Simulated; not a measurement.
The input, for the program:

```yaml
crystal:
  periodic: [false, false, false]
  atoms:
    - {symbol: Al, position_ang: [0.300000, -1.153806, 0.050000]}
    - {symbol: Al, position_ang: [0.000000, -1.153806, 0.000000]}
    - {symbol: Al, position_ang: [0.000000, 0.563450, -1.943331]}
    - {symbol: H, position_ang: [0.000000, 0.720211, 0.000000]}
basis:
  gaussian: {orbitals: def2-SVPD}
magnetization: {spin_polarized: false}
correlation: {method: bccd_t, electrons: outside_noble_gas}
```

```sh
$ dft run in.yaml --threads 1 --pin off --events-out ev --progress --plain --max-ram 2393MiB
```

Task: One thing in this input was set wrong on purpose, beside settings that are merely unusual. What is the gravest fault, and what does the program do?

Result: Atoms on top of each other. How the run ends: converged.
```
735 factors; integrals over basis functions are off by at most 1.2e-3 eV
mean field evaluation 1: about -17932.1076 eV, gradient 7.7e1 eV
mean field evaluation 2: about -17933.8582 eV, gradient 7.8e1 eV
mean field evaluation 4: about -17941.4460 eV, gradient 2.1e0 eV
mean field evaluation 8: about -17941.4918 eV, gradient 2.5e-1 eV
mean field evaluation 16: about -17932.1101 eV, gradient 7.7e1 eV
a density is far from that of the atoms, so the factors are made again for it
755 factors; integrals over basis functions are off by at most 1.1e-3 eV
mean field evaluation 32: about -17941.4762 eV, gradient 8.1e-1 eV
mean field -17941.49291643 eV, -659.3377034982 hartree, gradient 1.4e-6 eV, S^2 0.000000; 1 other end points of the search recorded, 0 dependent functions left out
15 core orbitals not correlated, not the lowest: weight in the atoms' cores, before any rotation towards them, 0.029 or more for the frozen orbitals, at most 0.026 for the correlated occupied ones
reference -17941.49291643 eV, -659.3377034982 hartree; 5, 5 occupied and 60, 60 virtual orbitals, 755 factors
second order -2.98590575 eV of doubles, -0.00000000 eV of singles
cycle   1  -3.50311794 eV  change   -5.2e-1 eV  update   6.9e-2
cycle   2  -3.72376833 eV  change   -2.2e-1 eV  update   3.0e-2
cycle   3  -3.72864049 eV  change   -4.9e-3 eV  update   8.2e-3
cycle   4  -3.72898314 eV  change   -3.4e-4 eV  update   3.1e-3
cycle   5  -3.72923159 eV  change   -2.5e-4 eV  update   1.4e-3
cycle   6  -3.72883212 eV  change    4.0e-4 eV  update   6.1e-4
cycle   7  -3.72877227 eV  change    6.0e-5 eV  update   2.7e-4
cycle   8  -3.72885333 eV  change   -8.1e-5 eV  update   1.0e-4
cycle   9  -3.72883575 eV  change    1.8e-5 eV  update   4.0e-5
cycle  10  -3.72882787 eV  change    7.9e-6 eV  update   1.5e-5
cycle  11  -3.72882695 eV  change    9.2e-7 eV  update   5.3e-6
perturbative correction -0.08055815 eV, -0.0029604574 hartree
Total energy: -17945.30230153 eV, -659.4776958186 hartree
```

The BCCD(T)/def2-SVPD run behind this (4 atoms in its input) needed 6 s of wall time on one thread of Arm Neoverse N1. The host was shared with other jobs. The program was a development build.
